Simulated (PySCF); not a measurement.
Isomers of C4H12N2. Method used: PySCF 2.14.0, density-fitted response routines, TDDFT B3LYP/def2-SVPD, vertical, gas phase, core orbitals frozen in the response. Geometries: GFN2-xTB; one conformer of each isolated species. Triplets are in the Tamm–Dancoff approximation.

A. `CNNC(C)C`
B. `CCNCCN`
C. `CN(C)N(C)C`
D. `CCCCNN`

Lowest singlet levels (six at most, fewer where fewer were computed) with oscillator strengths:

1. 5.45 eV (f 0.003); 5.73 eV (f 0.008); 6.20 eV (f 0.015); 6.38 eV (f 0.000); 6.42 eV (f 0.011); 6.49 eV (f 0.028); T1 5.35 eV
2. 5.55 eV (f 0.012); 6.31 eV (f 0.021); 6.35 eV (f 0.001); 6.53 eV (f 0.011); 6.62 eV (f 0.017); 7.23 eV (f 0.017); T1 5.38 eV
3. 4.88 eV (f 0.008); 5.34 eV (f 0.007); 5.63 eV (f 0.013); 5.94 eV (f 0.013); 6.42 eV (f 0.009); 6.71 eV (f 0.014); T1 4.76 eV
4. 5.75 eV (f 0.004); 5.96 eV (f 0.023); 6.37 eV (f 0.013); 6.47 eV (f 0.025); 6.59 eV (f 0.009); 6.64 eV (f 0.008); T1 5.57 eV

Question: Which spectrum belongs to which structure?

Answer: 1 = C, 2 = D, 3 = A, 4 = B.
- A: S1 at 4.88 eV, HOMO→LUMO (94%); Löwdin shares by element: HOMO nitrogen 75%, carbon 6% or more (atoms not listed hold the other 19%); LUMO carbon 43% (atoms not listed hold the other 57%); HOMO -5.38 and LUMO 0.45 eV.
- B: S1 at 5.75 eV, HOMO→LUMO (83%), HOMO-1→LUMO (12%); Löwdin shares by element: HOMO nitrogen 56%, carbon 20% or more (atoms not listed hold the other 24%); LUMO carbon 35% or more, hydrogen 11% or more (atoms not listed hold the other 53%); HOMO -6.34 and LUMO 0.35 eV.
- C: S1 at 5.45 eV, HOMO→LUMO (99%); Löwdin shares by element: HOMO nitrogen 64%, carbon 13% or more (atoms not listed hold the other 23%); LUMO carbon 45% (atoms not listed hold the other 55%); HOMO -5.90 and LUMO 0.42 eV; point group C2, 1 of its 6 listed states under f = 0.0005.
- D: S1 at 5.55 eV, HOMO→LUMO (93%); Löwdin shares by element: HOMO nitrogen 69%, carbon 15% or more (atoms not listed hold the other 16%); LUMO hydrogen 25% or more, carbon 21% or more (atoms not listed hold the other 54%); HOMO -6.27 and LUMO 0.26 eV.
C and D have S1 within 0.10 eV of each other; their strongest listed levels stand at 6.49 eV (f 0.028) and 6.31 eV (f 0.021).

Time and hardware: 4 timed runs behind this (TDDFT B3LYP/def2-SVPD; inputs of 18 atoms) took 36 to 82 s of wall time each, on one thread of Arm Neoverse V1 or Arm Neoverse V2 (where recorded). Some hosts were shared with other jobs.
